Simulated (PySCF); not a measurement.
**Structure from NMR data**

An unknown has the formula C$_{4}$H$_{6}$N$_{2}$. Its calculated NMR data are:

1H NMR (300 MHz, computed): δ 9.20 (br s, 1H), 7.37 (d, J = 2.9 Hz, 1H), 6.26 (d, J = 2.9 Hz, 1H), 2.49 (s, 3H).

13C{1H} NMR (computed): δ 152.0 (C), 131.4 (CH), 110.1 (CH), 15.9 (CH3).

PySCF calculation with PBE0/pcSseg-1 with gauge-including orbitals, J couplings at B3LYP/pcJ-1 (spin–dipole term only in couplings to heteroatoms) and GFN2-xTB structure; fast rotation and ring inversion assumed for equivalent nuclei, in vacuum, non-relativistic, single conformer.

Shifts are taken against calculated references (same method and geometry level): TMS for 1H and 13C.

Which of these isomers gave the spectra?
A. Cc1cc[nH]n1
B. Cn1cccn1
C. Cc1ncc[nH]1

## Answers

A. 

- The formula gives 3 degrees of unsaturation (1 ring in the answer).
- 4 carbon signals for 4 carbons: no two carbons are equivalent.
- Carbon types of the structure: 1 × C, 2 × CH, 1 × CH3, leaving 1 H on heteroatoms.
- δC 152.0: substituted aromatic carbon next to a ring nitrogen.
- δC 131.4: aromatic CH next to a ring nitrogen.
- δC 110.1: aromatic CH.
- δH 9.20: hydrogen on a pyrrole-type ring nitrogen; exchangeable; this is the value without hydrogen bonding to other molecules.
- δH 6.26: hydrogen on an aromatic CH; aromatic region.

The others: Cn1cccn1 would give 4 signals for carbon-bound and other non-exchanging H, not 3; Cc1ncc[nH]1 has carbons computed at 144.8, 133.9, 118.9, 16.2.

Exchangeable OH/NH protons stand at their gas-phase positions; hydrogen bonding in a real sample shifts them, mostly to higher δ. Multiplet labels drop couplings under 1 Hz and merge nearly equal ones. Unscaled 3J(H,H) at this level run about 10 % above measured values. Shifts are as computed. Against solution values, carbons near 30 ppm lie about +3 ppm off and those near 130 ppm about +5 ppm. Of 1211 compounds with measured shifts, 218 miss one by over three times the rms of a fit or turn the order of signals round; such compounds aren't used in these exercises. Couplings to exchangeable protons are dropped.

Wall times with 12 atoms in the input: PBE0/pcSseg-1 NMR shielding (3 runs), 11 to 13 s each; B3LYP/pcJ-1 indirect spin-spin coupling, 34 s. They ran on one thread of Arm Neoverse V1 (where recorded). The times give a sense of scale, and aren't a controlled comparison. Some hosts were shared with other jobs.
